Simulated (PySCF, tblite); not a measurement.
# C3H9OP: protonation, NMR shifts, electronic excitations

What do calculations give for the protonation, NMR shifts, electronic excitations of C3H9OP (`CP(C)(C)=O`)?

Computed with tblite 0.8.0 and PySCF 2.14.0 and routines of our own; the level stands in each step. Atoms count from 0.

## 1. The starting structure

14 atoms, charge 0, multiplicity 1; geometry from: start built from the parent or by distance geometry.

## 2. Geometry optimisation with GFN2-xTB

The job: settings as JSON, then the geometry in Å.

```
{"job": {"kind": "relax", "xc": "GFN2-xTB", "basis": "xTB"}, "charge": 0, "multiplicity": 1}
C      1.608600    -0.162000    -0.486300
P      0.094500    -0.139800     0.534700
C     -1.030600    -1.327000    -0.227500
C     -0.597000     1.520800     0.418800
O      0.356700    -0.559800     1.985500
H      1.202600    -0.369900    -1.522000
H      1.997100     0.885000    -0.431200
H      2.346900    -0.890900    -0.164100
H     -1.596500    -1.912700     0.506000
H     -1.706100    -0.706100    -0.887700
H     -0.455800    -1.993400    -0.894600
H     -0.092800     2.037300    -0.400000
H     -0.459000     2.110900     1.362100
H     -1.670000     1.506600     0.162100
```

Launch:

```sh
$ OMP_NUM_THREADS=1 python redox_run.py task.json out
```

One launch serves the whole session: the jobs run in the order shown.

Log:

```text
step      E/eV     max force
  0    -479.63074    5.010
  1    -479.86172    3.464
  2    -479.95185    0.677
  3    -479.97586    0.518
  4    -480.00965    0.238
  5    -480.01400    0.191
  6    -480.01828    0.199
  7    -480.02199    0.249
  8    -480.02837    0.219
  9    -480.03351    0.178
 10    -480.03786    0.167
 11    -480.04097    0.155
 12    -480.04430    0.153
 13    -480.04832    0.162
 14    -480.05265    0.196
 15    -480.05709    0.225
 16    -480.06155    0.255
 17    -480.06532    0.172
 18    -480.06777    0.102
 19    -480.06935    0.095
 20    -480.07083    0.120
 21    -480.07252    0.119
 22    -480.07445    0.116
 23    -480.07680    0.118
 24    -480.08025    0.157
 25    -480.08573    0.235
 26    -480.09317    0.326
 27    -480.10202    0.294
 28    -480.11059    0.204
 29    -480.11579    0.239
 30    -480.11990    0.334
 31    -480.12673    0.181
 32    -480.13310    0.122
 33    -480.13879    0.222
 34    -480.14401    0.280
 35    -480.15111    0.192
 36    -480.15814    0.127
 37    -480.16102    0.146
 38    -480.15869    0.267
 39    -480.16324    0.110
 40    -480.16427    0.085
 41    -480.16766    0.117
 42    -480.16869    0.090
 43    -480.16943    0.083
 44    -480.16990    0.074
 45    -480.17066    0.073
 46    -480.17136    0.080
 47    -480.17199    0.075
 48    -480.17255    0.084
 49    -480.17336    0.082
 50    -480.17458    0.102
 51    -480.17623    0.125
 52    -480.17762    0.103
 53    -480.17817    0.085
 54    -480.17879    0.038
 55    -480.17899    0.031
 56    -480.17924    0.032
 57    -480.17940    0.033
 58    -480.17964    0.036
 59    -480.17985    0.035
 60    -480.18006    0.035
 61    -480.18028    0.035
 62    -480.18052    0.036
 63    -480.18073    0.028
 64    -480.18087    0.023
 65    -480.18096    0.021
 66    -480.18106    0.026
 67    -480.18125    0.041
 68    -480.18156    0.055
 69    -480.18198    0.061
 70    -480.18240    0.053
 71    -480.18276    0.039
 72    -480.18302    0.036
 73    -480.18322    0.037
 74    -480.18333    0.028
 75    -480.18339    0.023
 76    -480.18346    0.021
 77    -480.18354    0.020
 78    -480.18364    0.016
 79    -480.18370    0.016
 80    -480.18372    0.014
 81    -480.18374    0.014
 82    -480.18377    0.015
 83    -480.18381    0.018
 84    -480.18386    0.021
 85    -480.18391    0.017
 86    -480.18394    0.010
```

Relaxation path: (not every step is listed)

| step | energy from step 0 (eV) | largest force (eV/Å) |
| --- | --- | --- |
| 0 | 0.0000 | 5.0097 |
| 1 | -0.2310 | 3.4636 |
| 2 | -0.3211 | 0.6775 |
| 3 | -0.3451 | 0.5183 |
| 4 | -0.3789 | 0.2379 |
| 5 | -0.3833 | 0.1911 |
| 6 | -0.3875 | 0.1988 |
| 7 | -0.3913 | 0.2490 |
| 8 | -0.3976 | 0.2195 |
| 15 | -0.4264 | 0.2248 |
| 22 | -0.4437 | 0.1160 |
| 29 | -0.4851 | 0.2387 |
| 36 | -0.5274 | 0.1275 |
| 43 | -0.5387 | 0.0833 |
| 50 | -0.5438 | 0.1020 |
| 57 | -0.5487 | 0.0333 |
| 64 | -0.5501 | 0.0227 |
| 71 | -0.5520 | 0.0391 |
| 78 | -0.5529 | 0.0161 |
| 81 | -0.5530 | 0.0139 |
| 82 | -0.5530 | 0.0148 |
| 83 | -0.5531 | 0.0182 |
| 84 | -0.5531 | 0.0206 |
| 85 | -0.5532 | 0.0166 |
| 86 | -0.5532 | 0.0095 |

Close pairs (by a distance rule), those that changed most:

| bond | before (Å) | after (Å) | change (Å) |
| --- | --- | --- | --- |
| P1–O4 | 1.533 | 1.468 | -0.065 |
| C0–H5 | 1.132 | 1.085 | -0.046 |
| C2–H9 | 1.130 | 1.085 | -0.045 |
| C3–H12 | 1.121 | 1.088 | -0.033 |
| P1–C3 | 1.803 | 1.834 | +0.031 |
| C0–H6 | 1.118 | 1.088 | -0.030 |
| P1–C2 | 1.805 | 1.833 | +0.028 |
| C2–H10 | 1.104 | 1.088 | -0.016 |

The final coordinates are the input of the step that follows.

## 3. Harmonic vibrations with GFN2-xTB

The job: settings as JSON, then the geometry in Å.

```
{"job": {"kind": "ir", "xc": "GFN2-xTB", "basis": "xTB"}, "charge": 0, "multiplicity": 1}
C      1.615072    -0.063763    -0.483552
P      0.111560    -0.165635     0.560783
C     -1.012480    -1.310718    -0.325255
C     -0.677087     1.484227     0.426669
O      0.386519    -0.573655     1.944143
H      1.388572     0.239298    -1.500812
H      2.295210     0.651420    -0.024842
H      2.091036    -1.042438    -0.482678
H     -1.945731    -1.360175     0.231918
H     -1.204737    -0.995029    -1.345523
H     -0.554579    -2.297702    -0.320271
H     -0.864175     1.766523    -0.604476
H     -0.017840     2.210369     0.898220
H     -1.612696     1.456332     0.981344
```

Log:

```text
mode    cm-1     km/mol
  1     136.5      0.00
  2     170.6      0.27
  3     173.9      0.26
  4     216.7      0.62
  5     217.3      0.62
  6     263.7      1.21
  7     336.5     17.63
  8     336.8     17.69
  9     656.8      1.34
 10     728.3      0.00
 11     737.9     17.18
 12     738.5     16.84
 13     826.0     30.94
 14     826.4     30.81
 15     884.7    176.00
 16     885.1    175.99
 17     894.9     54.28
 18    1259.7    260.96
 19    1311.8     15.43
 20    1312.1     15.32
 21    1322.0     70.14
 22    1419.1      0.00
 23    1430.5      0.74
 24    1430.8      0.79
 25    1437.9      2.43
 26    1438.2      2.51
 27    1449.2      5.56
 28    3007.8      0.34
 29    3010.5      2.15
 30    3012.3      1.41
 31    3013.2      3.49
 32    3016.1     14.32
 33    3017.3     17.53
 34    3037.0      0.29
 35    3038.2      0.87
 36    3044.9     46.60
ZPE 299.303  H(298)-E 322.325  G(298)-E 220.719 kJ/mol  S 340.79 J/(mol K)
```

Which atoms move in the most intense modes:

| cm⁻¹ | km/mol | atoms |
| --- | --- | --- |
| 826 | 30.9 | H9 19 %, C2 13 %, H8 13 % |
| 826 | 30.8 | H5 18 %, C0 13 %, H6 12 %, H11 10 % |
| 885 | 176.0 | P1 20 %, H8 18 %, H10 14 %, H13 14 % |
| 885 | 176.0 | P1 20 %, H6 18 %, H7 16 %, C0 11 % |
| 895 | 54.3 | H5 15 %, H11 15 %, H9 14 % |
| 1260 | 261.0 | O4 53 %, P1 33 % |
| 1322 | 70.1 |  |
| 3045 | 46.6 | H9 40 %, H11 25 %, H5 24 % |

## 4. Relaxing the molecule at PBE0-D3(BJ)/def2-SVP

Settings changed since step 3:

```diff
@@ -1,2 +1,2 @@
-{"job": {"kind": "ir", "xc": "GFN2-xTB", "basis": "xTB"}, "charge": 0, "multiplicity": 1}
+{"job": {"xc": "PBE0", "basis": "def2-SVP", "d3": "d3bj", "grid": 1, "kind": "geom"}, "charge": 0, "multiplicity": 1}
 C      1.615072    -0.063763    -0.483552
```

Log:

```text
step   0  E = -535.74629513  max force = 0.035493
step   1  E = -535.74844006  max force = 0.002553
step   2  E = -535.74847460  max force = 0.000721
step   3  E = -535.74848156  max force = 0.000297
optimisation converged
```

Wall time 21 s (1 thread of Arm Neoverse V1, shared host).

The steps of the relaxation:

| step | energy from step 0 (eV) | largest force component (eV/Å) |
| --- | --- | --- |
| 0 | 0.0000 | 1.8251 |
| 1 | -0.0584 | 0.1313 |
| 2 | -0.0593 | 0.0371 |
| 3 | -0.0595 | 0.0153 |

Distances of close pairs at the start and the end, largest changes first:

| bond | before (Å) | after (Å) | change (Å) |
| --- | --- | --- | --- |
| P1–O4 | 1.468 | 1.496 | +0.028 |
| C2–H9 | 1.085 | 1.100 | +0.015 |
| C3–H11 | 1.085 | 1.100 | +0.014 |
| C0–P1 | 1.833 | 1.819 | -0.014 |
| C0–H5 | 1.085 | 1.100 | +0.014 |
| P1–C3 | 1.834 | 1.819 | -0.014 |
| P1–C2 | 1.833 | 1.819 | -0.014 |
| C2–H8 | 1.088 | 1.100 | +0.012 |

The final coordinates are the input of the step that follows.

| at the end point | value |
| --- | --- |
| point group (found at 0.08 Å tolerance) | C3v |
| rotational constants (GHz, main isotopes) | 3.714, 3.711, 3.561 |
| dipole moment (D) | 4.13 |

## 5. Single point (C3H9OP): wB97X-D3(BJ)/def2-TZVP

Geometry: PBE0-D3(BJ)/def2-SVP.

The job: settings as JSON, then the geometry in Å.

```
{"job": {"kind": "sp", "xc": "wB97X", "basis": "def2-TZVP", "d3": "d3bj", "grid": 2}, "charge": 0, "multiplicity": 1}
C      1.594185    -0.021337    -0.499766
P      0.126082    -0.172056     0.563639
C     -0.976215    -1.314560    -0.325104
C     -0.698204     1.445966     0.450443
O      0.437204    -0.596155     1.964450
H      1.343994     0.291144    -1.524010
H      2.278570     0.710930    -0.047511
H      2.104588    -0.994980    -0.526045
H     -1.923750    -1.387070     0.228217
H     -1.176502    -0.988441    -1.356145
H     -0.510422    -2.310526    -0.337462
H     -0.907782     1.738620    -0.588760
H     -0.051474     2.200152     0.921720
H     -1.639501     1.400548     1.017039
```

Log:

```text
coarse grid: 11552 points
cycle   1  E = -536.4072607288  dE =  6.506e-01  |g| = 9.103e-01  |ddm| = 2.624e+00
cycle   2  E = -536.2560781717  dE =  1.512e-01  |g| = 1.324e+00  |ddm| = 2.130e+00
cycle   3  E = -536.5756118053  dE = -3.195e-01  |g| = 6.100e-02  |ddm| = 1.480e+00
cycle   4  E = -536.5765099026  dE = -8.981e-04  |g| = 2.883e-02  |ddm| = 6.906e-02
cycle   5  E = -536.5767101368  dE = -2.002e-04  |g| = 3.852e-03  |ddm| = 2.359e-02
cycle   6  E = -536.5767159416  dE = -5.805e-06  |g| = 7.928e-04  |ddm| = 6.354e-03
final grid: 105112 points
cycle   7  E = -536.5706074283  dE = -4.064e-05  |g| = 4.451e-03  |ddm| = 3.241e-02
cycle   8  E = -536.5706071998  dE =  2.285e-07  |g| = 4.805e-03  |ddm| = 5.751e-03
cycle   9  E = -536.5706111891  dE = -3.989e-06  |g| = 6.955e-04  |ddm| = 3.551e-03
cycle  10  E = -536.5706112700  dE = -8.092e-08  |g| = 1.858e-04  |ddm| = 5.357e-04
cycle  11  E = -536.5706112779  dE = -7.933e-09  |g| = 1.940e-05  |ddm| = 1.970e-04
converged SCF energy = -536.5706112779
```

Run time: 12 s. Hardware: 1 thread of Arm Neoverse V1, shared host; peak memory 0.72 GiB.

## 6. Relaxing the molecule with GFN2-xTB

This step treats C₃H₁₀OP+, `C[P+](C)(C)O`.

The job: settings as JSON, then the geometry in Å.

```
{"job": {"kind": "relax", "xc": "GFN2-xTB", "basis": "xTB"}, "charge": 1, "multiplicity": 1}
C      1.610400    -0.027500    -0.505000
P      0.115400    -0.163400     0.540600
C     -0.958800    -1.322200    -0.321900
C     -0.700700     1.460600     0.429800
O      0.434000    -0.600000     1.975800
H      1.333000     0.289400    -1.532800
H      2.279000     0.716800    -0.058500
H      2.116000    -0.986000    -0.521000
H     -1.914700    -1.393900     0.227000
H     -1.185900    -0.991100    -1.350800
H     -0.517300    -2.314500    -0.344300
H     -0.916200     1.731900    -0.588900
H     -0.062600     2.202500     0.938300
H     -1.632100     1.398600     1.008200
H      0.720500    -0.792800     2.886900
```

Log:

```text
step      E/eV     max force
  0    -481.94594    2.012
  1    -482.02630    1.509
  2    -482.06152    0.642
  3    -482.10665    0.857
  4    -482.14560    0.834
  5    -482.18232    1.061
  6    -482.25390    1.436
  7    -482.29461    1.867
  8    -482.38087    0.735
  9    -482.42184    0.636
 10    -482.44712    0.343
 11    -482.45850    0.356
 12    -482.46780    0.335
 13    -482.47698    0.369
 14    -482.49061    0.402
 15    -482.50580    0.395
 16    -482.51884    0.238
 17    -482.52544    0.195
 18    -482.52882    0.204
 19    -482.53305    0.217
 20    -482.53844    0.194
 21    -482.54321    0.164
 22    -482.54621    0.217
 23    -482.54794    0.157
 24    -482.54932    0.100
 25    -482.55023    0.066
 26    -482.55060    0.037
 27    -482.55072    0.037
 28    -482.55084    0.037
 29    -482.55102    0.035
 30    -482.55121    0.034
 31    -482.55138    0.031
 32    -482.55152    0.026
 33    -482.55168    0.038
 34    -482.55186    0.039
 35    -482.55199    0.027
 36    -482.55204    0.016
 37    -482.55207    0.015
 38    -482.55210    0.017
 39    -482.55215    0.021
 40    -482.55220    0.017
 41    -482.55224    0.013
 42    -482.55225    0.011
 43    -482.55227    0.012
 44    -482.55229    0.011
 45    -482.55231    0.010
```

The steps of the relaxation: (not every step is listed)

| step | energy from step 0 (eV) | largest force (eV/Å) |
| --- | --- | --- |
| 0 | 0.0000 | 2.0123 |
| 1 | -0.0804 | 1.5088 |
| 2 | -0.1156 | 0.6424 |
| 3 | -0.1607 | 0.8569 |
| 4 | -0.1997 | 0.8344 |
| 5 | -0.2364 | 1.0608 |
| 6 | -0.3080 | 1.4361 |
| 7 | -0.3487 | 1.8672 |
| 8 | -0.4349 | 0.7346 |
| 11 | -0.5126 | 0.3563 |
| 14 | -0.5447 | 0.4016 |
| 17 | -0.5795 | 0.1955 |
| 20 | -0.5925 | 0.1940 |
| 23 | -0.6020 | 0.1570 |
| 26 | -0.6047 | 0.0365 |
| 29 | -0.6051 | 0.0349 |
| 32 | -0.6056 | 0.0260 |
| 35 | -0.6060 | 0.0267 |
| 38 | -0.6062 | 0.0166 |
| 40 | -0.6063 | 0.0168 |
| 41 | -0.6063 | 0.0132 |
| 42 | -0.6063 | 0.0107 |
| 43 | -0.6063 | 0.0120 |
| 44 | -0.6064 | 0.0112 |
| 45 | -0.6064 | 0.0099 |

Close pairs (by a distance rule), those that changed most:

| bond | before (Å) | after (Å) | change (Å) |
| --- | --- | --- | --- |
| P1–O4 | 1.534 | 1.574 | +0.041 |
| C0–H5 | 1.111 | 1.087 | -0.024 |
| C0–P1 | 1.829 | 1.811 | -0.019 |
| C2–H9 | 1.104 | 1.087 | -0.017 |
| C2–H8 | 1.105 | 1.089 | -0.016 |
| C3–H12 | 1.103 | 1.089 | -0.014 |
| O4–H14 | 0.974 | 0.963 | -0.011 |
| P1–C3 | 1.821 | 1.810 | -0.011 |

The next job starts from the end point, and lists it.

## 7. Vibrational analysis with GFN2-xTB

The job: settings as JSON, then the geometry in Å.

```
{"job": {"kind": "ir", "xc": "GFN2-xTB", "basis": "xTB"}, "charge": 1, "multiplicity": 1}
C      1.662108    -0.056853    -0.445940
P      0.065559    -0.164091     0.401389
C     -1.027183    -1.377169    -0.353072
C     -0.714302     1.464214     0.532239
O      0.283548    -0.753418     1.844785
H      1.518846     0.249176    -1.478723
H      2.303887     0.670968     0.049880
H      2.144251    -1.033619    -0.425170
H     -1.943306    -1.442756     0.232088
H     -1.265070    -1.089523    -1.374179
H     -0.537032    -2.349597    -0.350644
H     -0.957569     1.842400    -0.456716
H     -0.042532     2.168071     1.021869
H     -1.629011     1.377568     1.116967
H      0.857712    -0.296836     2.468495
```

Log:

```text
mode    cm-1     km/mol
  1     123.5      2.54
  2     152.5      3.39
  3     166.9      0.30
  4     204.1      6.11
  5     209.9      0.33
  6     249.1      0.08
  7     281.4    148.07
  8     307.0     10.73
  9     308.5     31.91
 10     664.7      0.35
 11     777.2      1.00
 12     781.5      1.32
 13     790.3      1.27
 14     801.8     75.28
 15     846.4     24.02
 16     859.3      2.20
 17     881.3     44.91
 18     921.5    165.65
 19     946.0    233.84
 20     959.4    317.58
 21    1318.4     39.32
 22    1325.7     35.00
 23    1326.2     52.12
 24    1383.9      4.67
 25    1389.1      3.91
 26    1394.5      0.18
 27    1402.3      7.10
 28    1405.5     36.91
 29    1408.3     16.62
 30    3001.0      1.37
 31    3004.5      0.07
 32    3007.2      2.63
 33    3009.1      2.92
 34    3011.6      6.08
 35    3013.4      5.87
 36    3030.0      0.84
 37    3039.0      2.41
 38    3042.9      2.35
 39    3496.1     93.66
ZPE 324.431  H(298)-E 349.190  G(298)-E 241.499 kJ/mol  S 361.20 J/(mol K)
```

The strongest bands and the atoms that carry them (share of the mass-weighted mode):

| cm⁻¹ | km/mol | atoms |
| --- | --- | --- |
| 281 | 148.1 | H14 85 % |
| 802 | 75.3 | H14 47 % |
| 881 | 44.9 | H14 17 %, H7 15 %, H13 14 %, O4 11 % |
| 922 | 165.7 | P1 22 %, H8 17 %, H10 17 %, C2 10 % |
| 946 | 233.8 | P1 26 %, H14 18 %, H6 12 %, H12 11 % |
| 959 | 317.6 | P1 37 %, O4 21 % |
| 1326 | 52.1 | H7 19 %, H5 18 %, H6 17 %, C0 13 % |
| 3496 | 93.7 | H14 94 % |

## 8. Optimising the geometry at PBE0-D3(BJ)/def2-SVP

This step treats C3H10OP+, `C[P+](C)(C)O`.

Settings changed since step 7:

```diff
@@ -1,2 +1,2 @@
-{"job": {"kind": "ir", "xc": "GFN2-xTB", "basis": "xTB"}, "charge": 1, "multiplicity": 1}
+{"job": {"xc": "PBE0", "basis": "def2-SVP", "d3": "d3bj", "grid": 1, "kind": "geom"}, "charge": 1, "multiplicity": 1}
 C      1.662108    -0.056853    -0.445940
```

Log:

```text
step   0  E = -536.12020295  max force = 0.017526
step   1  E = -536.12222657  max force = 0.004207
step   2  E = -536.12233301  max force = 0.001267
step   3  E = -536.12233769  max force = 0.000417
optimisation converged
```

It took 22 s on 1 thread of Arm Neoverse V1, shared host.

Relaxation path:

| step | energy from step 0 (eV) | largest force component (eV/Å) |
| --- | --- | --- |
| 0 | 0.0000 | 0.9012 |
| 1 | -0.0551 | 0.2163 |
| 2 | -0.0580 | 0.0652 |
| 3 | -0.0581 | 0.0214 |

Close pairs (by a distance rule), those that changed most:

| bond | before (Å) | after (Å) | change (Å) |
| --- | --- | --- | --- |
| P1–O4 | 1.574 | 1.599 | +0.025 |
| C0–P1 | 1.811 | 1.789 | -0.022 |
| P1–C3 | 1.810 | 1.789 | -0.021 |
| P1–C2 | 1.799 | 1.780 | -0.018 |
| C3–H11 | 1.086 | 1.101 | +0.014 |
| C0–H5 | 1.087 | 1.101 | +0.014 |
| C2–H9 | 1.087 | 1.100 | +0.013 |
| C3–H12 | 1.089 | 1.100 | +0.011 |

The final coordinates are the input of the step that follows.

| at the end point | value |
| --- | --- |
| point group (found at 0.08 Å tolerance) | Cs |
| rotational constants (GHz, main isotopes) | 3.678, 3.630, 3.402 |

## 9. Single point (C3H10OP+): wB97X-D3(BJ)/def2-TZVP

Geometry: PBE0-D3(BJ)/def2-SVP.

The job: settings as JSON, then the geometry in Å.

```
{"job": {"kind": "sp", "xc": "wB97X", "basis": "def2-TZVP", "d3": "d3bj", "grid": 2}, "charge": 1, "multiplicity": 1}
C      1.625059    -0.024279    -0.456297
P      0.073950    -0.169059     0.422601
C     -0.983401    -1.388081    -0.328922
C     -0.735868     1.423065     0.516479
O      0.323871    -0.748941     1.892036
H      1.439333     0.306121    -1.489813
H      2.277008     0.711415     0.038332
H      2.126536    -1.003313    -0.471957
H     -1.912565    -1.469535     0.253995
H     -1.219785    -1.092120    -1.361578
H     -0.471496    -2.361526    -0.330816
H     -0.965630     1.785040    -0.497459
H     -0.078982     2.154028     1.011730
H     -1.670051     1.325853     1.089093
H      0.889409    -0.241665     2.492729
```

Log:

```text
coarse grid: 12168 points
cycle   1  E = -536.8579677710  dE =  9.437e-01  |g| = 6.492e-01  |ddm| = 2.614e+00
cycle   2  E = -536.8733354581  dE = -1.537e-02  |g| = 6.518e-01  |ddm| = 7.499e-01
cycle   3  E = -536.9440240681  dE = -7.069e-02  |g| = 6.887e-02  |ddm| = 3.545e-01
cycle   4  E = -536.9448952015  dE = -8.711e-04  |g| = 2.449e-02  |ddm| = 6.152e-02
cycle   5  E = -536.9450198926  dE = -1.247e-04  |g| = 3.440e-03  |ddm| = 2.380e-02
cycle   6  E = -536.9450233249  dE = -3.432e-06  |g| = 7.142e-04  |ddm| = 4.294e-03
final grid: 110480 points
cycle   7  E = -536.9374418751  dE = -4.595e-05  |g| = 4.001e-03  |ddm| = 3.346e-02
cycle   8  E = -536.9374431103  dE = -1.235e-06  |g| = 3.316e-03  |ddm| = 4.149e-03
cycle   9  E = -536.9374450640  dE = -1.954e-06  |g| = 5.299e-04  |ddm| = 1.907e-03
cycle  10  E = -536.9374451065  dE = -4.250e-08  |g| = 2.074e-04  |ddm| = 4.125e-04
cycle  11  E = -536.9374451152  dE = -8.722e-09  |g| = 1.912e-05  |ddm| = 1.532e-04
converged SCF energy = -536.9374451152
```

Wall time 13 s (1 thread of Arm Neoverse V1, shared host); peak memory 0.76 GiB.

## 10. Protonation: wB97X-D3(BJ)/def2-TZVP

This step combines the energies above: geometries from PBE0-D3(BJ)/def2-SVP, zero-point and thermal terms from GFN2-xTB.

The job: settings as JSON, then the geometry in Å.

```
{"job": {"kind": "pa", "geom": {"xc": "PBE0", "basis": "def2-SVP", "d3": "d3bj", "grid": 1}, "level": {"xc": "wB97X", "basis": "def2-TZVP", "d3": "d3bj"}}, "charge": 0, "multiplicity": 1}
C      1.594185    -0.021337    -0.499766
P      0.126082    -0.172056     0.563639
C     -0.976215    -1.314560    -0.325104
C     -0.698204     1.445966     0.450443
O      0.437204    -0.596155     1.964450
H      1.343994     0.291144    -1.524010
H      2.278570     0.710930    -0.047511
H      2.104588    -0.994980    -0.526045
H     -1.923750    -1.387070     0.228217
H     -1.176502    -0.988441    -1.356145
H     -0.510422    -2.310526    -0.337462
H     -0.907782     1.738620    -0.588760
H     -0.051474     2.200152     0.921720
H     -1.639501     1.400548     1.017039
```

Output (the driver's rows laid out field by field):

```text
protonation site by site, wB97X-D3(BJ)/def2-TZVP // PBE0-D3(BJ)/def2-SVP

row 1
  formula                 C3H10OP
  charge                  1
  multiplicity            1
  smiles                  C[P+](C)(C)O
  kept                    yes
  pieces                  1
  point_group             Cs
  atom                    4
  element                 O
  electronic              963.12
  enthalpy                942.45
  free_energy             916.03
  share_gas               1.0
```

Hardware: 1 thread of Arm Neoverse V1, shared host; peak memory 0.76 GiB.

Energy given off on adding a proton (kJ/mol, gas phase, 298 K for the thermal columns):

| site | product | electronic | enthalpy | free energy |
| --- | --- | --- | --- | --- |
| O4 | C[P+](C)(C)O | 963.1 | 942.5 | 916.0 |

(Continued in part 2 of 3.)
